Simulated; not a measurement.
What each rung costs, and what it gives

The pair of H3O⁺ (SMILES [OH3+], atoms 1–4) and OCS (SMILES O=C=S, atoms 5–7), both closed shells, in one local arrangement (a lower one may exist), relaxed at PBE0-D4/def2-TZVP:

```xyz
7
angstrom
O 0.1824 -0.3067 -1.5211
H -0.0404 -0.0385 -0.5291
H 0.3865 0.4525 -2.0922
H -0.4887 -0.8791 -1.9287
O -0.3778 0.3444 0.7847
C -0.0370 0.2590 1.9111
S 0.3750 0.1683 3.3755
```

Interaction energies are counterpoise-corrected; the time is that of the whole pair.

Program: an electronic-structure code. Basis: as named in each row. Cores are frozen in the correlated methods. B3LYP uses VWN-RPA correlation. Extrapolation: Hartree–Fock as exp(−7.88 √X), correlation as X^−2.97.

Times are rough, for one single point on 4 threads of a shared host (Arm Neoverse V1).

The estimate by CCSD(T) at an estimated basis limit (MP2 extrapolated from triple and quadruple zeta, plus CCSD(T) − MP2 in triple zeta) is -23.35 kcal/mol.

| method | basis | time (s) | interaction energy (kcal/mol) | method less estimate |
| --- | --- | --- | --- | --- |
| HF | STO-3G | under 1 | -30.40 | -7.05 |
| PBE-D4 | STO-3G | under 1 | -37.91 | -14.55 |
| SPW92 | def2-SVP | under 1 | -29.33 | -5.98 |
| B3LYP-D4 | 6-31G | under 1 | -26.33 | -2.98 |
| PBE-D4 | def2-SVP | under 1 | -24.44 | -1.09 |
| PBE0-D4 | def2-SVP | under 1 | -24.42 | -1.07 |
| CCSD(T) | def2-SVP | 1 | -21.51 | 1.84 |
| PBE-D4 | def2-TZVPPD | 1 | -24.83 | -1.48 |
| revPBE-D4 | def2-TZVPPD | 1 | -23.40 | -0.05 |
| BLYP-D4 | def2-TZVPPD | 2 | -24.56 | -1.21 |
| PBE0-D4 | def2-TZVPPD | 2 | -24.86 | -1.51 |
| B3LYP-D4 | def2-TZVPPD | 2 | -25.00 | -1.64 |
| HSE06-D4 | def2-TZVPPD | 2 | -24.84 | -1.49 |
| wB97M-V | def2-SVP | 2 | -23.87 | -0.52 |
| r2SCAN-D4 | def2-TZVPPD | 3 | -24.31 | -0.96 |
| B2PLYP | def2-TZVPPD | 3 | -23.50 | -0.14 |
| wB97X-V | def2-TZVPPD | 4 | -23.45 | -0.10 |
| B97M-V | def2-TZVPPD | 6 | -23.24 | 0.11 |
| wB97M-V | def2-TZVPPD | 6 | -23.79 | -0.44 |
| MP2 | def2-QZVPPD | 9 | -22.70 | 0.65 |
| CCSD(T) | def2-TZVPPD | 48 | -22.65 | 0.70 |

T1 diagnostic: at most 0.021.
